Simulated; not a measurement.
# PO2 (SMILES [O]P=O) at UB2PLYP/STO-3G

Aim: the vertical ionisation energy of PO2 at UB2PLYP/STO-3G, from 2 runs. 

The calculation is run with an electronic-structure code.

41 further runs of the same task are left out: 9 that didn't finish, 32 set aside as unsound or not needed.

## Step 1: Starting point

PO2: 3 atoms, total charge 0, spin state doublet. As SMILES, `[O]P=O`. The shape is that of a GFN2-xTB optimisation.

Bond lengths: O1–P2 1.464 Å, P2–O3 1.464 Å. Angles: O1–P2–O3 123.4°.

## Step 2: The energy at UB2PLYP/STO-3G

Input file in.yaml:

```yaml
crystal:
  periodic: [false, false, false]
  atoms:
    - {symbol: O, position_ang: [0.331710, 1.226310, 0.317670]}
    - {symbol: P, position_ang: [-0.403940, 0.077030, -0.212130]}
    - {symbol: O, position_ang: [0.072230, -1.303340, -0.105540]}
basis:
  gaussian:
    orbitals: STO-3G
magnetization:
  spin_polarized: true
  initial_magnetization: 1
hamiltonian:
  xc: {name: B2PLYP}
correlation:
  frozen_orbitals: {O: 1, P: 5}
accuracy: high
```

Run with:

```bash
$ dft run in.yaml --threads 1 --pin off --max-ram 2610MiB --events-out events.jsonl --progress --plain --runs-dir runs
```

The program printed:

```text
Warning: RAYON_NUM_THREADS=1 ignored (pool sized by the plan → 1); use --threads N
Functional definition: B2PLYP
  name "B2PLYP"
  parameter a = 0.53
  parameter c = 0.27
  exchange = (1 - a)*b88_x + a*exact_x
  correlation = (1 - c)*lyp_c + c*(mp2_os + mp2_ss)
336 factors; integrals over basis functions are off by at most 2.4e-8 eV
mean field evaluation 1: about -13200.1466 eV, gradient 2.8e1 eV
mean field evaluation 2: about -13200.1707 eV, gradient 2.8e1 eV
mean field evaluation 4: about -13206.2168 eV, gradient 1.3e0 eV
mean field evaluation 8: about -13206.2415 eV, gradient 9.2e-2 eV
mean field evaluation 16: about -13206.2417 eV, gradient 1.2e-3 eV
mean field evaluation 32: about -13206.2325 eV, gradient 2.0e-1 eV
mean field evaluation 64: about -13206.1651 eV, gradient 7.8e-1 eV
mean field -13206.24170577 eV, -485.3204311750 hartree, gradient 8.4e-8 eV, S^2 0.765022; 6 other end points of the search recorded, 0 dependent functions left out
7 core orbitals not correlated: weight in the atoms' cores, before any rotation towards them, 1.000 or more for the frozen orbitals, at most 0.000 for the correlated occupied ones
reference -13206.24171744 eV, -485.3204316036 hartree; 9, 8 occupied and 3, 4 virtual orbitals, 336 factors
second order -7.82970464 eV of doubles, -0.00000000 eV of singles
Total energy: -13208.35573769 eV, -485.3981204150 hartree
```

Wall time 3.9 s (1 thread of Arm Neoverse V2, shared host); peak memory 0.12 GiB.

## Step 3: The singlet cation at the same level

Input file input.yaml:

```yaml
crystal:
  periodic: [false, false, false]
  atoms:
    - symbol: O
      position_ang: [0.331710, 1.226310, 0.317670]
    - symbol: P
      position_ang: [-0.403940, 0.077030, -0.212130]
    - symbol: O
      position_ang: [0.072230, -1.303340, -0.105540]
basis:
  gaussian: {orbitals: STO-3G}
total_charge: 1
hamiltonian: {xc: {name: B2PLYP}}
correlation: {frozen_orbitals: {O: 1, P: 5}}
accuracy: high
```

Run with:

```bash
$ dft run input.yaml --threads 1 --pin off --max-ram 2610MiB --events-out events.jsonl --progress --plain --runs-dir runs
```

The program printed, shortened:

```text
Warning: RAYON_NUM_THREADS=1 ignored (pool sized by the plan → 1); use --threads N
Functional definition: B2PLYP
  name "B2PLYP"
[...]
336 factors; integrals over basis functions are off by at most 2.4e-8 eV
[...]
mean field -13198.35639790 eV, -485.0306514557 hartree, gradient 2.5e-8 eV, S^2 0.000000; 0 other end points of the search recorded, 0 dependent functions left out; unrestricted orbitals would lower it
7 core orbitals not correlated: weight in the atoms' cores, before any rotation towards them, 1.000 or more for the frozen orbitals, at most 0.000 for the correlated occupied ones
reference -13198.35640943 eV, -485.0306518794 hartree; 8, 8 occupied and 4, 4 virtual orbitals, 336 factors
second order -11.26386322 eV of doubles, -0.00000000 eV of singles
Total energy: -13201.39765250 eV, -485.1424155008 hartree
```

Wall time 1.1 s (1 thread of Arm Neoverse V2, shared host).

## Step 4: Outcome

At UB2PLYP/STO-3G, 7 core orbitals frozen:

```
                                          quantity          value
                         doublet PO2: total energy  -485.39812 Eh
                                 doublet PO2: ⟨S²⟩          0.765
                      singlet cation: total energy  -485.14242 Eh
vertical ionisation energy (to the singlet cation)       6.958 eV
```

Removing an electron at fixed nuclei costs 6.96 eV (160 kcal/mol). Only the singlet of the ionised species was computed; a triplet could lie lower. In a minimal basis such a difference can be off by several eV, whatever the method. The restricted solution (singlet cation) is unstable to spin breaking: an unrestricted one lies lower.
